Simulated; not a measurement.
**Nudged elastic band run: C4H7N**

Input:

```yaml
crystal:
  periodic: [false, false, false]
  atoms:
    - { symbol: C, position_ang: [-1.576706, 1.961368, 1.33916] }
    - { symbol: C, position_ang: [-0.726811, 1.144099, 1.051464] }
    - { symbol: C, position_ang: [0.282182, 0.150649, 0.679506] }
    - { symbol: C, position_ang: [0.018267, -0.489891, -0.705671] }
    - { symbol: "N", position_ang: [1.05991, -1.462263, -1.019659] }
    - { symbol: H, position_ang: [-2.320114, 2.677346, 1.597908] }
    - { symbol: H, position_ang: [0.329113, -0.657435, 1.419955] }
    - { symbol: H, position_ang: [1.279098, 0.615635, 0.669201] }
    - { symbol: H, position_ang: [-0.089697, 0.316848, -1.452647] }
    - { symbol: H, position_ang: [-0.941805, -1.016725, -0.671157] }
    - { symbol: H, position_ang: [0.792276, -2.215909, -1.637415] }
    - { symbol: H, position_ang: [1.971285, -1.078922, -1.236747] }
basis:
  gaussian: { orbitals: "6-31G" }
hamiltonian:
  xc: b3lyp
neb:
  order_check: false
  images: 5
  f_tol: 0.03
  max_iterations: 60
  initial_path: linear
  final_atoms:
    - { symbol: C, position_ang: [-1.48185484, 2.2086194, 1.35660654] }
    - { symbol: C, position_ang: [-0.7943832, 1.25709742, 1.04994841] }
    - { symbol: C, position_ang: [0.04829742, 0.12254993, 0.66298621] }
    - { symbol: C, position_ang: [-0.3618549, -0.44533081, -0.69954901] }
    - { symbol: "N", position_ang: [0.80297387, -1.40413228, -1.09315241] }
    - { symbol: H, position_ang: [-2.09439007, 3.03680295, 1.62190531] }
    - { symbol: H, position_ang: [-0.02957249, -0.65331999, 1.4461896] }
    - { symbol: H, position_ang: [1.12300964, 0.45794352, 0.70940724] }
    - { symbol: H, position_ang: [-0.30954749, 0.35409338, -1.45684922] }
    - { symbol: H, position_ang: [0.73598591, -2.22810476, -0.49337265] }
    - { symbol: H, position_ang: [0.6344847, -1.70448209, -2.05382892] }
    - { symbol: H, position_ang: [1.80384945, -1.05693667, -1.0163931] }
```

Launched with:

```bash
$ dft run input.yaml --threads 1 --pin off --max-ram 2048MiB --backend cpu --events-out ev --progress --plain --runs-dir out
```

Output, in part (warnings, iteration lines, the closing report on the highest movable image, with atoms numbered from 0):

```
NEB end point (image 0): max|allowed force component| = 1.615e-2 eV/Å (the criterion of neb.relax_end_points is 1.000e-2)
NEB end point (image 6): max|allowed force component| = 1.289e-2 eV/Å (the criterion of neb.relax_end_points is 1.000e-2)
NEB iter   1: max|band force component| = 5.079e0 eV/Å  barrier→ = 4.5800 eV  barrier← = 1.4973 eV  Δτ_max = 0.2000 Å  (175 SCF iters)
NEB iter   2: max|band force component| = 3.082e0 eV/Å  barrier→ = 3.9719 eV  barrier← = 0.8893 eV  Δτ_max = 0.2000 Å  (142 SCF iters)
NEB iter   3: max|band force component| = 1.023e0 eV/Å  barrier→ = 3.7915 eV  barrier← = 0.7088 eV  Δτ_max = 0.1646 Å  (139 SCF iters)
NEB iter   4: max|band force component| = 8.647e-1 eV/Å  barrier→ = 3.6619 eV  barrier← = 0.5793 eV  Δτ_max = 0.2000 Å  (139 SCF iters)
NEB iter   5: max|band force component| = 5.992e-1 eV/Å  barrier→ = 3.5495 eV  barrier← = 0.4669 eV  Δτ_max = 0.2000 Å  (131 SCF iters)
NEB iter   6: max|band force component| = 7.673e-1 eV/Å  barrier→ = 3.4716 eV  barrier← = 0.3890 eV  Δτ_max = 0.0994 Å  (133 SCF iters)
NEB iter   7: max|band force component| = 7.350e-1 eV/Å  barrier→ = 3.4167 eV  barrier← = 0.3340 eV  Δτ_max = 0.1011 Å  (124 SCF iters)
NEB iter   8: max|band force component| = 5.588e-1 eV/Å  barrier→ = 3.3641 eV  barrier← = 0.2815 eV  Δτ_max = 0.1005 Å  (127 SCF iters)
NEB iter   9: max|band force component| = 4.626e-1 eV/Å  barrier→ = 3.3312 eV  barrier← = 0.2485 eV  CI = image 4  Δτ_max = 0.1001 Å  (125 SCF iters)
NEB iter  10: max|band force component| = 9.190e-1 eV/Å  barrier→ = 3.3686 eV  barrier← = 0.2859 eV  CI = image 4  Δτ_max = 0.1004 Å  (127 SCF iters)
NEB iter  11: max|band force component| = 1.254e0 eV/Å  barrier→ = 3.4398 eV  barrier← = 0.3571 eV  CI = image 4  Δτ_max = 0.1000 Å  (132 SCF iters)
NEB iter  12: max|band force component| = 1.540e0 eV/Å  barrier→ = 3.4447 eV  barrier← = 0.3621 eV  CI = image 4  Δτ_max = 0.1983 Å  (129 SCF iters)
NEB iter  13: max|band force component| = 1.707e0 eV/Å  barrier→ = 3.4278 eV  barrier← = 0.3452 eV  CI = image 4  Δτ_max = 0.1998 Å  (131 SCF iters)
NEB iter  14: max|band force component| = 1.728e0 eV/Å  barrier→ = 3.4218 eV  barrier← = 0.3391 eV  CI = image 4  Δτ_max = 0.1979 Å  (136 SCF iters)
NEB iter  15: max|band force component| = 1.813e0 eV/Å  barrier→ = 3.4500 eV  barrier← = 0.3673 eV  CI = image 4  Δτ_max = 0.2000 Å  (137 SCF iters)
NEB iter  16: max|band force component| = 2.937e0 eV/Å  barrier→ = 3.5968 eV  barrier← = 0.5142 eV  CI = image 4  Δτ_max = 0.1971 Å  (134 SCF iters)
NEB iter  17: max|band force component| = 3.428e0 eV/Å  barrier→ = 3.7174 eV  barrier← = 0.6347 eV  CI = image 4  Δτ_max = 0.1979 Å  (129 SCF iters)
NEB iter  18: max|band force component| = 3.135e0 eV/Å  barrier→ = 3.7376 eV  barrier← = 0.6550 eV  CI = image 4  Δτ_max = 0.2000 Å  (133 SCF iters)
NEB iter  19: max|band force component| = 2.181e0 eV/Å  barrier→ = 3.8075 eV  barrier← = 0.7248 eV  CI = image 4  Δτ_max = 0.2000 Å  (131 SCF iters)
NEB iter  20: max|band force component| = 8.435e-1 eV/Å  barrier→ = 3.8094 eV  barrier← = 0.7268 eV  CI = image 4  Δτ_max = 0.1044 Å  (131 SCF iters)
NEB iter  21: max|band force component| = 4.014e-1 eV/Å  barrier→ = 3.7588 eV  barrier← = 0.6761 eV  CI = image 4  Δτ_max = 0.1991 Å  (131 SCF iters)
NEB iter  22: max|band force component| = 7.269e-1 eV/Å  barrier→ = 3.7222 eV  barrier← = 0.6396 eV  CI = image 4  Δτ_max = 0.0659 Å  (133 SCF iters)
NEB iter  23: max|band force component| = 4.580e-1 eV/Å  barrier→ = 3.7164 eV  barrier← = 0.6337 eV  CI = image 4  Δτ_max = 0.0706 Å  (124 SCF iters)
NEB iter  24: max|band force component| = 2.778e-1 eV/Å  barrier→ = 3.7126 eV  barrier← = 0.6300 eV  CI = image 4  Δτ_max = 0.0752 Å  (123 SCF iters)
NEB iter  25: max|band force component| = 2.370e-1 eV/Å  barrier→ = 3.7095 eV  barrier← = 0.6268 eV  CI = image 4  Δτ_max = 0.0988 Å  (120 SCF iters)
NEB iter  26: max|band force component| = 3.265e-1 eV/Å  barrier→ = 3.7076 eV  barrier← = 0.6249 eV  CI = image 4  Δτ_max = 0.0481 Å  (118 SCF iters)
NEB iter  27: max|band force component| = 1.974e-1 eV/Å  barrier→ = 3.7062 eV  barrier← = 0.6236 eV  CI = image 4  Δτ_max = 0.0699 Å  (114 SCF iters)
NEB iter  28: max|band force component| = 1.677e-1 eV/Å  barrier→ = 3.7056 eV  barrier← = 0.6230 eV  CI = image 4  Δτ_max = 0.0273 Å  (115 SCF iters)
NEB iter  29: max|band force component| = 5.458e-2 eV/Å  barrier→ = 3.7053 eV  barrier← = 0.6226 eV  CI = image 4  Δτ_max = 0.0202 Å  (115 SCF iters)
NEB iter  30: max|band force component| = 7.162e-2 eV/Å  barrier→ = 3.7052 eV  barrier← = 0.6226 eV  CI = image 4  Δτ_max = 0.0101 Å  (113 SCF iters)
NEB iter  31: max|band force component| = 4.686e-2 eV/Å  barrier→ = 3.7050 eV  barrier← = 0.6223 eV  CI = image 4  Δτ_max = 0.0106 Å  (103 SCF iters)
NEB iter  32: max|band force component| = 1.961e-2 eV/Å  barrier→ = 3.7048 eV  barrier← = 0.6222 eV  CI = image 4  Δτ_max = 0.0000 Å  (238 SCF iters)
Total energy: -5744.81148143 eV, -211.1179279695 hartree
Atom 0 at    -1.324181     2.364420     1.266512 Å, force    -0.001220    -0.000313    -0.001161 eV/Å
Atom 1 at    -0.619601     1.417402     0.986180 Å, force     0.000319     0.001212    -0.002973 eV/Å
Atom 2 at     0.228702     0.280064     0.611853 Å, force    -0.002017    -0.008670    -0.007045 eV/Å
Atom 3 at    -0.407199    -0.475784    -0.560811 Å, force     0.002668    -0.001876     0.010238 eV/Å
Atom 4 at     0.752633    -1.703236    -1.040579 Å, force    -0.004563     0.019648     0.001212 eV/Å
Atom 5 at    -1.946633     3.189934     1.517530 Å, force    -0.000397    -0.001006     0.002271 eV/Å
Atom 6 at     0.335436    -0.384425     1.483046 Å, force     0.001040     0.000478     0.001267 eV/Å
Atom 7 at     1.247968     0.654294     0.384732 Å, force     0.002503     0.001151     0.000767 eV/Å
Atom 8 at    -0.440137     0.155256    -1.459310 Å, force     0.011557    -0.007344    -0.004104 eV/Å
Atom 9 at    -0.301409    -1.949592    -0.809877 Å, force    -0.011712    -0.005328     0.002487 eV/Å
Atom 10 at     1.090852    -1.677869    -1.997305 Å, force     0.000586    -0.000332    -0.004071 eV/Å
Atom 11 at     1.460567    -1.925666    -0.348074 Å, force     0.001236     0.002382     0.001112 eV/Å
Dipole moment:     0.627973    -0.339224    -0.266045 e Å
```

It converged. The profile has 2 maxima (images 1, 4) with wells between them (image 2): this band takes more than one step, which may be the mechanism or a detour left from its start path. Neighbouring images differ by up to 3.5 eV, so the band resolves the path poorly. Another band between the same ends (5 images) ends at a top of the same energy, where a vibrational analysis finds 1 clearly imaginary mode. The orbitals stay closed-shell, which can raise the energy where a bond breaks towards radicals; this wasn't checked here. Limits of this set-up: no polarisation functions.

Final band (atoms are numbered from 1 in the order of the input):

```
image  path coordinate (Å)  energy (kcal/mol)  C4–H10 (Å)  N5–H10 (Å)
    0                 0.00                0.0        1.10        2.08
    1                 1.06                2.0        1.10        2.11
    2                 2.12                0.0        1.10        2.16
    3                 3.18                3.9        1.10        2.06
    4                 4.23               85.4        1.50        1.11
    5                 5.18               74.1        2.09        1.02
    6                 6.12               71.1        2.10        1.02
```

Run time: 8.1 min on 1 thread of Arm Neoverse V1, on a shared host, peak memory 0.13 GiB.
